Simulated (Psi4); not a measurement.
# C2H2S (ethenethione): HF/def2-TZVPD (sweep point 4)

What is the vertical ionisation energy of C2H2S (ethenethione) at HF/def2-TZVPD (sweep point 4)? 

Program for the calculation: Psi4 1.11.

## (1) The molecule

The species is C2H2S (5 atoms), meant as a singlet with charge 0. SMILES: `C=C=S`. The shape is that of a PBE0-D4/def2-TZVP optimisation.

Bond lengths: C1–C2 1.303 Å, C2–S3 1.551 Å, C1–H4 1.084 Å, C1–H5 1.084 Å. Angles: C1–C2–S3 180.0°, C2–C1–H4 120.5°, C2–C1–H5 120.5°, H4–C1–H5 118.9°.

## (2) The energy at HF/def2-TZVPD (sweep point 4)

The input, job.inp:

```
memory 1600 MB

molecule m {
  C      0.548210    -0.249340     0.104130
  C     -0.620590     0.282310    -0.117960
  S     -2.011740     0.915010    -0.382210
  H      1.399960     0.016540    -0.510810
  H      0.684170    -0.964520     0.906870
  symmetry c1
}

set globals {
  basis    def2-TZVPD
  puream   true
  scf_type pk
}

result = energy('hf')
print_variables()
```

On the command line:

```bash
$ psi4 job.inp job.out -n 1
```

job.out:

```text
[...]
  Running in c1 symmetry.
[...]
  Nuclear repulsion =   79.173432669101587
[...]
  Multiplicity = 1
[...]
  Nalpha       = 15
  Nbeta        = 15
[...]
    Number of basis functions: 138
[...]
   @RHF iter   1:  -474.33380307760518   -5.75241e-01   2.75510e-03 ADIIS/DIIS
[...]
   @RHF iter   9:  -474.41635487326982   -2.69624e-07   9.38971e-07 DIIS
[...]
    Orbital Energies [Eh]
    ---------------------
    Doubly Occupied:
       1A    -91.968227     2A    -11.340063     3A    -11.249173
       4A     -8.974189     5A     -6.655708     6A     -6.654231
       7A     -6.653267     8A     -1.113642     9A     -0.992408
      10A     -0.713633    11A     -0.629808    12A     -0.590144
      13A     -0.503429    14A     -0.427026    15A     -0.329418
[...]
  @RHF Final Energy:  -474.41635487326982
   => Energetics <=
    Nuclear Repulsion Energy =             79.1734326691015866
    One-Electron Energy =                -809.5907780387823323
    Two-Electron Energy =                 256.0009904964109637
    Total Energy =                       -474.4163548732698246
[...]
 Multipole Moments:
 ------------------------------------------------------------------------------------
     Multipole            Electronic (a.u.)      Nuclear  (a.u.)        Total (a.u.)
 ------------------------------------------------------------------------------------
 L = 1.  Multiply by 2.5417464519 to convert [e a0] to [Debye]
 Dipole X            :         -3.4398528            3.9692662            0.5294133
 Dipole Y            :          1.5646323           -1.8054212           -0.2407889
 Dipole Z            :         -0.6536353            0.7542382            0.1006030
 Magnitude           :                                                    0.5902362
[...]
```

It took 9.9 s on 1 thread of Intel Xeon at 2.70GHz, shared host; peak memory 0.88 GiB.

## (3) The doublet cation, same level

The input, input.in:

```
memory 1600 mb

molecule geom {
  1 2
  C      0.548210    -0.249340     0.104130
  C     -0.620590     0.282310    -0.117960
  S     -2.011740     0.915010    -0.382210
  H      1.399960     0.016540    -0.510810
  H      0.684170    -0.964520     0.906870
  symmetry c1
}

set basis def2-TZVPD
set reference uhf
set puream true
set scf_type pk
set maxiter 100

energy_value, wavefunction = energy('hf', return_wfn=True)
print_variables()
```

On the command line:

```bash
$ psi4 -i input.in -o input.out -n 1
```

input.out:

```text
[...]
  Running in c1 symmetry.
[...]
  Nuclear repulsion =   79.173432669101587
[...]
  Multiplicity = 2
[...]
  Nalpha       = 15
  Nbeta        = 14
[...]
    Number of basis functions: 138
[...]
   @UHF iter   1:  -474.05108444480601   -2.92523e-01   2.22418e-03 ADIIS/DIIS
[...]
   @UHF iter  15:  -474.13673905389425   -6.87568e-08   5.51004e-07 DIIS
[...]
   @S^2 Observed:                1.019693358E+00
[...]
    Orbital Energies [Eh]
    ---------------------
    Alpha Occupied:
       1A    -92.293713     2A    -11.580411     3A    -11.525718
       4A     -9.294392     5A     -6.985915     6A     -6.976559
       7A     -6.971727     8A     -1.385359     9A     -1.290217
      10A     -0.969281    11A     -0.873374    12A     -0.870463
      13A     -0.787600    14A     -0.714694    15A     -0.657830
    Alpha Virtual:
      16A     -0.164881    17A     -0.105680    18A     -0.093906
      19A     -0.067793    20A     -0.059971    21A     -0.055570
      22A     -0.044262    23A      0.003650    24A      0.005702
      25A      0.018056    26A      0.018727    27A      0.036899
[...]
  @UHF Final Energy:  -474.13673905389425
   => Energetics <=
    Nuclear Repulsion Energy =             79.1734326691015866
    One-Electron Energy =                -801.2116382867500306
    Two-Electron Energy =                 247.9014665637542407
    Total Energy =                       -474.1367390538942459
  UHF NO Occupations:
  HONO-2 :   13  A 1.9473306
  HONO-1 :   14  A 1.9213186
[...]
 Multipole Moments:
 ------------------------------------------------------------------------------------
     Multipole            Electronic (a.u.)      Nuclear  (a.u.)        Total (a.u.)
 ------------------------------------------------------------------------------------
 L = 1.  Multiply by 2.5417464519 to convert [e a0] to [Debye]
 Dipole X            :         -3.2069368            3.9692662            0.7623293
 Dipole Y            :          1.4586767           -1.8054212           -0.3467445
 Dipole Z            :         -0.6093751            0.7542382            0.1448632
 Magnitude           :                                                    0.8499195
[...]
```

Run time: 17 s. Hardware: 1 thread of Intel Xeon at 2.70GHz, shared host; peak memory 0.89 GiB.

## (4) What came out

At HF/def2-TZVPD (sweep point 4):

```
                                          quantity          value
                       singlet C2H2S: total energy  -474.41635 Eh
                      singlet C2H2S: dipole moment         1.50 D
                        singlet C2H2S: HOMO energy       -8.96 eV
                        singlet C2H2S: LUMO energy        1.39 eV
                      singlet C2H2S: HOMO–LUMO gap       10.35 eV
                      doublet cation: total energy  -474.13674 Eh
doublet cation: HOMO energy (highest over α and β)      -17.90 eV
 doublet cation: LUMO energy (lowest over α and β)       -6.50 eV
                              doublet cation: ⟨S²⟩          1.020
vertical ionisation energy (to the doublet cation)       7.609 eV
```

Removing an electron at fixed nuclei costs 7.61 eV (734 kJ/mol). −ε(HOMO) before ionisation, 8.96 eV, is 1.36 eV above this ionisation energy. ⟨S²⟩ (doublet cation) is 1.02 where a pure doublet has 0.75: the reference is spin-contaminated.
